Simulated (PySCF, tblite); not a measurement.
# C3H4O2: Lewis adducts, NMR shifts, part 3 of 3

tblite 0.8.0 and PySCF 2.14.0. Atoms count from 0.

## 23. Single point (C4H7O2−, C=C[O-].CC=O): wB97X-D3(BJ)/ma-def2-TZVP

Geometry: PBE0-D3(BJ)/ma-def2-SVP.

The job: settings as JSON, then the geometry in Å.

```
{"job": {"kind": "sp", "xc": "wB97X", "basis": "ma-def2-TZVP", "d3": "d3bj", "grid": 2}, "charge": -1, "multiplicity": 1}
C     -1.919121     0.411131     0.013107
C     -0.645206    -0.055694     0.119731
O      0.344804     0.542520     0.706318
C      1.835119    -0.340504     0.625927
O      1.708070    -1.457016     0.066295
H     -2.216856     1.374249     0.439474
H     -2.671926    -0.184112    -0.509405
H     -0.376954    -1.037378    -0.319044
H      2.371356     0.476199     0.066154
C      2.190233    -0.292397     2.109179
H      2.106752     0.728483     2.514265
H      1.517706    -0.962005     2.667521
H      3.226670    -0.649863     2.238933
```

The program printed:

```text
coarse grid: 10856 points
cycle   1  E = -307.0982970723  dE =  7.270e-01  |g| = 1.047e+00  |ddm| = 2.583e+00
cycle   2  E = -307.0068261762  dE =  9.147e-02  |g| = 1.346e+00  |ddm| = 4.570e+00
cycle   3  E = -307.3170553703  dE = -3.102e-01  |g| = 8.460e-02  |ddm| = 3.684e+00
cycle   4  E = -307.3183325182  dE = -1.277e-03  |g| = 5.034e-02  |ddm| = 2.007e-01
cycle   5  E = -307.3188344344  dE = -5.019e-04  |g| = 1.686e-02  |ddm| = 9.279e-02
cycle   6  E = -307.3188908864  dE = -5.645e-05  |g| = 6.338e-03  |ddm| = 3.990e-02
cycle   7  E = -307.3189037591  dE = -1.287e-05  |g| = 1.739e-03  |ddm| = 1.962e-02
cycle   8  E = -307.3189057077  dE = -1.949e-06  |g| = 6.164e-04  |ddm| = 1.079e-02
final grid: 104856 points
cycle   9  E = -307.3109731876  dE = -4.309e-05  |g| = 5.595e-03  |ddm| = 5.564e-02
cycle  10  E = -307.3109720198  dE =  1.168e-06  |g| = 6.295e-03  |ddm| = 8.684e-03
cycle  11  E = -307.3109784674  dE = -6.448e-06  |g| = 4.503e-04  |ddm| = 4.209e-03
cycle  12  E = -307.3109785157  dE = -4.829e-08  |g| = 2.219e-04  |ddm| = 9.551e-04
cycle  13  E = -307.3109785287  dE = -1.294e-08  |g| = 6.477e-05  |ddm| = 5.893e-04
cycle  14  E = -307.3109785300  dE = -1.297e-09  |g| = 4.683e-05  |ddm| = 2.499e-04
converged SCF energy = -307.3109785300
```

Wall time 15 s (1 thread of Arm Neoverse V2, shared host); peak memory 1 GiB.

## 24. Single point (CH₃−): wB97X-D3(BJ)/ma-def2-TZVP

Geometry: PBE0-D3(BJ)/ma-def2-SVP.

The job: settings as JSON, then the geometry in Å.

```
{"job": {"kind": "sp", "xc": "wB97X", "basis": "ma-def2-TZVP", "d3": "d3bj", "grid": 2}, "charge": -1, "multiplicity": 1}
C      0.132473    -0.101303     0.226832
H      0.872309    -0.010293    -0.598983
H     -0.683927    -0.781647    -0.101811
H     -0.300412     0.903247     0.428426
```

The program printed:

```text
coarse grid: 2952 points
cycle   1  E = -39.7944406716  dE = -1.743e-01  |g| = 4.683e-01  |ddm| = 1.137e+00
cycle   2  E = -39.8057913310  dE = -1.135e-02  |g| = 5.088e-01  |ddm| = 9.159e-01
cycle   3  E = -39.8779751186  dE = -7.218e-02  |g| = 2.677e-02  |ddm| = 4.285e-01
cycle   4  E = -39.8784150054  dE = -4.399e-04  |g| = 1.374e-02  |ddm| = 4.974e-02
cycle   5  E = -39.8785554010  dE = -1.404e-04  |g| = 3.271e-03  |ddm| = 4.025e-02
cycle   6  E = -39.8785743041  dE = -1.890e-05  |g| = 9.069e-04  |ddm| = 2.251e-02
cycle   7  E = -39.8785768418  dE = -2.538e-06  |g| = 2.816e-04  |ddm| = 1.104e-02
final grid: 27328 points
cycle   8  E = -39.8753804572  dE = -7.557e-06  |g| = 1.367e-03  |ddm| = 9.857e-03
cycle   9  E = -39.8753808548  dE = -3.976e-07  |g| = 1.324e-03  |ddm| = 2.845e-03
cycle  10  E = -39.8753813312  dE = -4.764e-07  |g| = 1.814e-04  |ddm| = 1.194e-03
cycle  11  E = -39.8753814189  dE = -8.769e-08  |g| = 9.112e-05  |ddm| = 1.413e-03
cycle  12  E = -39.8753814508  dE = -3.188e-08  |g| = 2.732e-05  |ddm| = 1.200e-03
cycle  13  E = -39.8753814538  dE = -3.038e-09  |g| = 9.149e-06  |ddm| = 3.764e-04
converged SCF energy = -39.8753814538
```

It took 0.35 s on 1 thread of Arm Neoverse V2, shared host.

## 25. Single point (C₄H₇O₂−, C=C[O-].CC=O): wB97X-D3(BJ)/ma-def2-TZVP in toluene

Geometry: PBE0-D3(BJ)/ma-def2-SVP.

The job: settings as JSON, then the geometry in Å.

```
{"job": {"kind": "sp", "xc": "wB97X", "basis": "ma-def2-TZVP", "d3": "d3bj", "grid": 2, "solvent": "toluene"}, "charge": -1, "multiplicity": 1}
C     -1.919121     0.411131     0.013107
C     -0.645206    -0.055694     0.119731
O      0.344804     0.542520     0.706318
C      1.835119    -0.340504     0.625927
O      1.708070    -1.457016     0.066295
H     -2.216856     1.374249     0.439474
H     -2.671926    -0.184112    -0.509405
H     -0.376954    -1.037378    -0.319044
H      2.371356     0.476199     0.066154
C      2.190233    -0.292397     2.109179
H      2.106752     0.728483     2.514265
H      1.517706    -0.962005     2.667521
H      3.226670    -0.649863     2.238933
```

The program printed:

```text
final grid: 104856 points
cycle   1  E = -307.3622299806  dE = -7.777e-04  |g| = 2.057e-02  |ddm| = 3.498e-01
cycle   2  E = -307.3622857254  dE = -5.574e-05  |g| = 1.999e-02  |ddm| = 9.801e-02
cycle   3  E = -307.3623562588  dE = -7.053e-05  |g| = 3.108e-03  |ddm| = 1.998e-02
cycle   4  E = -307.3623606690  dE = -4.410e-06  |g| = 1.535e-03  |ddm| = 1.815e-02
cycle   5  E = -307.3623617616  dE = -1.093e-06  |g| = 3.756e-04  |ddm| = 8.291e-03
cycle   6  E = -307.3623618400  dE = -7.841e-08  |g| = 2.675e-04  |ddm| = 1.237e-03
cycle   7  E = -307.3623618644  dE = -2.433e-08  |g| = 7.607e-05  |ddm| = 7.006e-04
cycle   8  E = -307.3623618685  dE = -4.108e-09  |g| = 3.367e-05  |ddm| = 5.117e-04
converged SCF energy = -307.3623618685
```

Run time: 14 s. Hardware: 1 thread of Arm Neoverse V2, shared host; peak memory 1.3 GiB.

## 26. Single point (CH3−): wB97X-D3(BJ)/ma-def2-TZVP in toluene

Geometry: PBE0-D3(BJ)/ma-def2-SVP.

The job: settings as JSON, then the geometry in Å.

```
{"job": {"kind": "sp", "xc": "wB97X", "basis": "ma-def2-TZVP", "d3": "d3bj", "grid": 2, "solvent": "toluene"}, "charge": -1, "multiplicity": 1}
C      0.132473    -0.101303     0.226832
H      0.872309    -0.010293    -0.598983
H     -0.683927    -0.781647    -0.101811
H     -0.300412     0.903247     0.428426
```

The program printed:

```text
final grid: 27328 points
cycle   1  E = -39.9392965554  dE = -1.833e-03  |g| = 3.210e-02  |ddm| = 2.075e-01
cycle   2  E = -39.9395989002  dE = -3.023e-04  |g| = 2.398e-02  |ddm| = 6.991e-02
cycle   3  E = -39.9397891120  dE = -1.902e-04  |g| = 5.243e-03  |ddm| = 2.460e-02
cycle   4  E = -39.9398261732  dE = -3.706e-05  |g| = 8.964e-04  |ddm| = 2.864e-02
cycle   5  E = -39.9398283323  dE = -2.159e-06  |g| = 3.547e-04  |ddm| = 5.097e-03
cycle   6  E = -39.9398287035  dE = -3.712e-07  |g| = 9.882e-05  |ddm| = 2.910e-03
cycle   7  E = -39.9398287370  dE = -3.357e-08  |g| = 3.910e-05  |ddm| = 8.687e-04
cycle   8  E = -39.9398287408  dE = -3.771e-09  |g| = 3.352e-06  |ddm| = 3.449e-04
converged SCF energy = -39.9398287408
```

It took 0.39 s on 1 thread of Arm Neoverse V2, shared host.

## 27. Lewis adducts: wB97X-D3(BJ)/ma-def2-TZVP

This step combines the energies above: geometries from PBE0-D3(BJ)/ma-def2-SVP, zero-point and thermal terms from PBE0-D3(BJ)/ma-def2-SVP.

The job: settings as JSON, then the geometry in Å.

```
{"job": {"kind": "la", "atoms": [3], "partners": ["H-", "CH3-"], "geom": {"xc": "PBE0", "basis": "ma-def2-SVP", "d3": "d3bj", "grid": 1}, "hess": 1, "level": {"xc": "wB97X", "basis": "ma-def2-TZVP", "d3": "d3bj", "solvents": ["toluene"]}}, "charge": 0, "multiplicity": 1}
C     -1.689551     0.467884     0.153058
C     -0.529603    -0.180967     0.159385
O      0.643083     0.505807     0.363197
C      1.801551    -0.172722     0.361839
O      1.923732    -1.350684     0.198290
H     -1.739568     1.547644     0.307212
H     -2.614349    -0.086011    -0.009017
H     -0.410255    -1.256950     0.011639
H      2.632002     0.538411     0.537810
```

Output (the driver's rows laid out field by field):

```text
Lewis adducts, wB97X-D3(BJ)/ma-def2-TZVP // PBE0-D3(BJ)/ma-def2-SVP

row 1
  formula                 C3H5O2
  charge                  -1
  multiplicity            1
  smiles                  C=C[O-].C=O
  kept                    no
  pieces                  2
  point_group             C1
  partner                 H-
  start_atom              3
  bound_to                3 C 1.125
  nearest                 3 C 1.125
  parent_bonds_kept       no
  electronic              209.94
  enthalpy                194.6
  free_energy             166.76
  solution                toluene 145.36
  partner_charge          0.043

row 2
  formula                 C4H7O2
  charge                  -1
  multiplicity            1
  smiles                  C=C[O-].CC=O
  kept                    no
  pieces                  2
  point_group             C1
  partner                 CH3-
  start_atom              3
  bound_to                3 C 1.526
  nearest                 3 C 1.526
  parent_bonds_kept       no
  electronic              275.3
  enthalpy                262.94
  free_energy             218.53
  solution                toluene 219.16
  partner_charge          -0.075
```

Wall time 13 min (1 thread of Arm Neoverse V2, shared host).

Some single points behind these values are not shown above.

Energy given off on binding (kJ/mol, gas phase, 298 K for the thermal columns):

| partner | nearest atom | electronic | enthalpy | free energy |
| --- | --- | --- | --- | --- |
| H- | C3, 1.12 Å (parent rearranged) | 209.9 | 194.6 | 166.8 |
| CH3- | C3, 1.53 Å (parent rearranged) | 275.3 | 262.9 | 218.5 |

Enthalpies in a continuum (kJ/mol, same sign): toluene: H- 145.4, CH3- 219.2.

## 28. NMR shifts: GIAO PBE0/pcSseg-1

The job: settings as JSON, then the geometry in Å.

```
{"job": {"kind": "nmr", "xc": "PBE0", "basis": "pcSseg-1", "pop": false}, "charge": 0, "multiplicity": 1}
C     -1.689551     0.467884     0.153058
C     -0.529603    -0.180967     0.159385
O      0.643083     0.505807     0.363197
C      1.801551    -0.172722     0.361839
O      1.923732    -1.350684     0.198290
H     -1.739568     1.547644     0.307212
H     -2.614349    -0.086011    -0.009017
H     -0.410255    -1.256950     0.011639
H      2.632002     0.538411     0.537810
```

Method: GIAO PBE0/pcSseg-1 NMR shielding, non-relativistic, gas phase.

The program printed:

```text
coarse grid: 7912 points
cycle   1  E = -266.6329173588  dE =  8.333e-01  |g| = 8.489e-01  |ddm| = 2.636e+00
cycle   2  E = -266.2887545108  dE =  3.442e-01  |g| = 1.593e+00  |ddm| = 1.396e+00
cycle   3  E = -266.7573563965  dE = -4.686e-01  |g| = 2.579e-01  |ddm| = 1.036e+00
cycle   4  E = -266.7688951001  dE = -1.154e-02  |g| = 7.993e-02  |ddm| = 1.904e-01
cycle   5  E = -266.7699330773  dE = -1.038e-03  |g| = 1.475e-02  |ddm| = 4.213e-02
cycle   6  E = -266.7699778915  dE = -4.481e-05  |g| = 4.855e-03  |ddm| = 1.158e-02
cycle   7  E = -266.7699826418  dE = -4.750e-06  |g| = 1.943e-03  |ddm| = 4.183e-03
final grid: 77528 points
cycle   8  E = -266.8208262777  dE = -4.096e-06  |g| = 1.285e-02  |ddm| = 1.680e-02
cycle   9  E = -266.8207792234  dE =  4.705e-05  |g| = 2.049e-02  |ddm| = 1.767e-02
cycle  10  E = -266.8208555548  dE = -7.633e-05  |g| = 1.940e-03  |ddm| = 1.156e-02
cycle  11  E = -266.8208562404  dE = -6.857e-07  |g| = 3.514e-04  |ddm| = 1.128e-03
cycle  12  E = -266.8208562612  dE = -2.079e-08  |g| = 1.264e-04  |ddm| = 2.925e-04
cycle  13  E = -266.8208562644  dE = -3.210e-09  |g| = 4.139e-05  |ddm| = 1.040e-04
cycle  14  E = -266.8208562648  dE = -3.872e-10  |g| = 9.992e-06  |ddm| = 3.295e-05
converged SCF energy = -266.8208562648

GIAO shielding tensors (ppm)
atom      isotropic    diamagn.    paramagn.     s11        s22        s33       span
  0 C       80.610     254.831    -174.221    -23.933    101.591    164.172    188.105
  1 C       37.762     255.869    -218.108    -79.268     65.381    127.171    206.439
  2 O       68.223     399.560    -331.337   -105.908     99.844    210.733    316.641
  3 C       24.468     246.509    -222.041    -84.196     72.553     85.048    169.244
  4 O     -112.920     400.831    -513.751   -399.991   -246.878    308.110    708.102
  5 H       26.022      30.065      -4.043     23.678     24.645     29.742      6.064
  6 H       26.389      29.185      -2.796     24.780     25.212     29.174      4.394
  7 H       23.464      32.026      -8.561     20.344     22.217     27.831      7.487
  8 H       23.545      26.399      -2.855     19.230     23.803     27.602      8.372
```

It took 4.4 s on 1 thread of Arm Neoverse V2, shared host; peak memory 0.52 GiB.

No reference compound was run at this level, so shieldings alone are listed.

| atoms | environment | σ (ppm) |
| --- | --- | --- |
| C3 | ester carbonyl carbon | 24.5 |
| C1 | alkene carbon bearing oxygen | 37.8 |
| C0 | β carbon of an enol-ether or enamine type C=C | 80.6 |
| H7 | hydrogen on an alkene carbon bearing oxygen | 23.46 |
| H8 | hydrogen on an ester carbonyl carbon | 23.54 |
| H5 | hydrogen on a β carbon of an enol-ether or enamine type C=C | 26.02 |
| H6 | hydrogen on a β carbon of an enol-ether or enamine type C=C | 26.39 |
| O4 | ester carbonyl oxygen | -112.9 |
| O2 | ester alkoxy oxygen | 68.2 |

## 29. Spectra of the species

The job, as its differences from that of step 28:

```diff
@@ -1,2 +1,2 @@
-{"job": {"kind": "nmr", "xc": "PBE0", "basis": "pcSseg-1", "pop": false}, "charge": 0, "multiplicity": 1}
+{"job": {"kind": "la", "atoms": [3], "partners": ["H-", "CH3-"], "geom": {"xc": "PBE0", "basis": "ma-def2-SVP", "d3": "d3bj", "grid": 1}, "hess": 1, "level": {"xc": "wB97X", "basis": "ma-def2-TZVP", "d3": "d3bj", "solvents": ["toluene"]}, "spectra": true}, "charge": 0, "multiplicity": 1}
 C     -1.689551     0.467884     0.153058
```

The program printed:

```text
nmr C=COC=O +0: GIAO PBE0/pcSseg-1 NMR shielding, non-relativistic, gas phase
```

Run time: 4.5 s. Hardware: 1 thread of Arm Neoverse V2, shared host; peak memory 0.52 GiB.

This step only lists the spectra that were run on the species above.

## 30. What came out

The summary covers parts 1 to 3.

```
                                                quantity                                                                                  value
               strongest single infrared mode (GFN2-xTB)                                                                  1784 cm⁻¹, 589 km/mol
                            zero-point energy (GFN2-xTB)                                                                          40.2 kcal/mol
                                             point group                                                                                     Cs
                    rotational constants (main isotopes)                                                                  21.06, 3.17, 2.75 GHz
  binding enthalpy (−ΔH), H- (wB97X-D3(BJ)/ma-def2-TZVP)                                                                           194.6 kJ/mol
binding enthalpy (−ΔH), CH3- (wB97X-D3(BJ)/ma-def2-TZVP)                                                                           262.9 kJ/mol
                   shieldings of C, H, O (PBE0/pcSseg-1)  C3 24.5, C1 37.8, C0 80.6, H7 23.5, H8 23.5, H5 26.0, H6 26.4, O4 -112.9 ppm and more
```

**Reading.** All 21 modes are real, so the xTB geometry is a minimum. The strongest single mode, at 1784 cm⁻¹, moves mainly C3 and O4. GFN2-xTB is a fitted tight-binding method: band positions and strengths are rough. Its intensities can rank the bands wrongly. The optimisation took 3 steps and gained 0.026 eV; among the close pairs (by a distance rule), C0–H6 changed most, from 1.073 to 1.090 Å (PBE0/ma-def2-SVP). At wB97X-D3(BJ)/ma-def2-TZVP the binding enthalpy (−ΔH) runs from 194.6 kJ/mol (H-) to 262.9 kJ/mol (CH3-). At PBE0/pcSseg-1: The largest span, 708 ppm, is at O4, where the paramagnetic term is -514 ppm.
